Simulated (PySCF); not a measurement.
# SiH2Cl2 (SiCl2H2): B3LYP/STO-3G

What is the vertical ionisation energy of SiH2Cl2 (SiCl2H2) at B3LYP/STO-3G? 

The calculation is run with PySCF 2.14.0.

5 further runs of the same task are left out: 5 set aside as unsound or not needed.

**1. Starting point**

The species is SiH2Cl2 (5 atoms), meant as a singlet with charge 0. SMILES: `[H][Si]([H])(Cl)Cl`. The coordinates come from a GFN2-xTB relaxation.

Bond lengths: Si1–Cl2 2.009 Å, Si1–Cl3 2.010 Å, Si1–H4 1.455 Å, Si1–H5 1.455 Å. Angles: Cl2–Si1–Cl3 109.6°, Cl2–Si1–H4 108.7°, Cl2–Si1–H5 108.7°, Cl3–Si1–H4 108.7°, Cl3–Si1–H5 108.7°, H4–Si1–H5 112.4°.

**2. A single-point energy at B3LYP/STO-3G**

run.py

```python
# SiCl2H2
from pyscf import gto, dft

system = gto.M(
    atom='''
Si    -0.216204     0.000189    -0.151367
Cl    -0.202031    -0.039590     3.645603
Cl     3.356267     0.027855    -1.439291
H     -1.475989     2.290159    -1.003501
H     -1.462024    -2.278594    -1.051444
''',
    verbose=3,
    unit='bohr',
    max_memory=1860,
    basis='sto-3g',
    charge=0,
)

mf = dft.RKS(system, xc='b3lyp')
mf.conv_tol = 1e-10
mf.grids.level = 5
mf.kernel()
if not mf.converged:
    mf = mf.newton().run(mf.mo_coeff, mf.mo_occ)

energy = mf.e_tot
print('E(%s) = %.9f' % ('B3LYP', energy))
```

Command:

```sh
$ OMP_NUM_THREADS=1 python run.py
```

Log:

```text
converged SCF energy = -1197.79025354265
E(B3LYP) = -1197.790253543
```

Run time: 3.9 s. Hardware: 1 thread of Arm Neoverse V1, shared host; peak memory 0.24 GiB.

**3. The doublet cation at the same level**

calc.py

```python
from pyscf import gto, dft

mol = gto.Mole()
mol.atom = [
    ('Si', (-0.114410, 0.000100, -0.080100)),
    ('Cl', (-0.106910, -0.020950, 1.929170)),
    ('Cl', (1.776060, 0.014740, -0.761640)),
    ('H', (-0.781060, 1.211900, -0.531030)),
    ('H', (-0.773670, -1.205780, -0.556400)),
]
mol.max_memory = 1860
mol.spin = 1
mol.verbose = 4
mol.charge = 1
mol.basis = 'sto-3g'
mol.build()

calc0 = dft.UKS(mol, xc='b3lyp')
calc0.grids.level = 5
calc0.conv_tol = 1e-10
calc0.kernel()
if not calc0.converged:
    calc0 = calc0.newton().run(calc0.mo_coeff, calc0.mo_occ)

e_tot = calc0.e_tot
print('Final energy', e_tot)
```

Command:

```sh
$ OMP_NUM_THREADS=1 python calc.py
```

Log:

```text
PySCF version 2.14.0

[INPUT] num. atoms = 5
[INPUT] num. electrons = 49
[INPUT] charge = 1
[INPUT] spin (= nelec alpha-beta = 2S) = 1
[INPUT] symmetry False subgroup None
[INPUT] Mole.unit = angstrom
[INPUT] Symbol           X                Y                Z      unit          X                Y                Z       unit  Magmom
[INPUT]  1 Si    -0.114410000000   0.000100000000  -0.080100000000 AA   -0.216203565911   0.000188972612  -0.151367062578 Bohr   0.0
[INPUT]  2 Cl    -0.106910000000  -0.020950000000   1.929170000000 AA   -0.202030619977  -0.039589762310   3.645602947727 Bohr   0.0
[INPUT]  3 Cl     1.776060000000   0.014740000000  -0.761640000000 AA    3.356266980795   0.027854563076  -1.439291005514 Bohr   0.0
[INPUT]  4 H     -0.781060000000   1.211900000000  -0.531030000000 AA   -1.475989486853   2.290159090360  -1.003501263928 Bohr   0.0
[INPUT]  5 H     -0.773670000000  -1.205780000000  -0.556400000000 AA   -1.462024410792  -2.278593966478  -1.051443615708 Bohr   0.0

nuclear repulsion = 195.016514085558
number of shells = 17
number of NR pGTOs = 87
number of NR cGTOs = 29
basis = sto-3g
ecp = {}

[... 34 lines left out ...]
WARN: HOMO -0.362201211408705 >= LUMO -0.362201211408706
[... 46 lines left out ...]
converged SCF energy = -1197.42434147624  <S^2> = 0.75240549  2S+1 = 2.002404
Final energy -1197.4243414762402
```

It took 8.7 s on 1 thread of Arm Neoverse V1, shared host; peak memory 0.25 GiB.

**4. Results**

At B3LYP/STO-3G:

```
                                          quantity           value
                     singlet SiH2Cl2: total energy  -1197.79025 Eh
                    singlet SiH2Cl2: dipole moment          2.53 D
                      singlet SiH2Cl2: HOMO energy        -6.94 eV
                      singlet SiH2Cl2: LUMO energy         3.42 eV
                    singlet SiH2Cl2: HOMO–LUMO gap        10.37 eV
                      doublet cation: total energy  -1197.42434 Eh
doublet cation: HOMO energy (highest over α and β)       -14.33 eV
 doublet cation: LUMO energy (lowest over α and β)       -12.94 eV
                              doublet cation: ⟨S²⟩           0.752
vertical ionisation energy (to the doublet cation)        9.957 eV
```

What this shows: The vertical ionisation energy comes to 9.96 eV (230 kcal/mol). The negative HOMO energy of the first species, 6.94 eV, lies 3.01 eV below that difference. In a minimal basis such a difference can be off by several eV, whatever the method. Mulliken charges (singlet SiH2Cl2) run from -0.31 on Cl2 to +0.78 on Si1; they depend strongly on the basis. Mulliken charges (doublet cation) run from +0.03 on Cl2 to +0.83 on Si1.
